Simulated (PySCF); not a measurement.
A species of formula C4H6N2 has this rotational fingerprint, computed with PBE0/def2-SVPD in PySCF (dipole) on a GFN2-xTB geometry, gas phase:

* Rotational constants: A = 8837, B = 2374, C = 1931 MHz
* Dipole components: |μa| = 1.70 D, |μb| = 2.08 D, |μc| = 0.78 D
* Inertial defect: -8.38 u·Å²
* κ: -0.87

Question: Which structure is it? (One computed conformer of each.)
A. `[CH2:1]=[CH:2]/[N:3]=[CH:4]\[N:5]=[CH2:6]` with C1–C2–N3–C4 -166°, N3–C4–N5–C6 58°
B. `[H]/[N:3]=[C:2](/[CH3:1])[CH2:4][C:5]#[N:6]` with C1–C2–C4–C5 66°
C. `c1c[nH]c(C)n1`

Answer: A. It is C=C/N=C\N=C, an asymmetric top, point group C1. The candidates at the same level (rigid rotor, commonest isotopes):

| SMILES | A (MHz) | B (MHz) | C (MHz) | μa (D) | μb (D) | μc (D) | Δ (u·Å²) | point group | rotor |
| --- | --- | --- | --- | --- | --- | --- | --- | --- | --- |
| [H]/N=C(/C)CC#N | 6840 | 2432 | 2102 | 1.56 | 0.99 | 2.79 | -41.23 | C1 | asymmetric top |
| C=C/N=C\N=C | 8837 | 2374 | 1931 | 1.70 | 2.08 | 0.78 | -8.38 | C1 | asymmetric top |
| Cc1ncc[nH]1 | 9009 | 3664 | 2648 | 0.59 | 3.58 | 0.00 | -3.15 | Cs | asymmetric top |

`Cc1ncc[nH]1` has B 54 % too high; `[H]/N=C(/C)CC#N` has A 23 % too low. No structure here is proved a minimum.

Cost: 3 timed runs behind this (TDDFT PBE0/def2-SVPD; inputs of 12 atoms) took 18 to 40 s of wall time each, on one thread of AMD EPYC or Arm Neoverse V1 (where recorded). Some hosts were shared with other jobs.
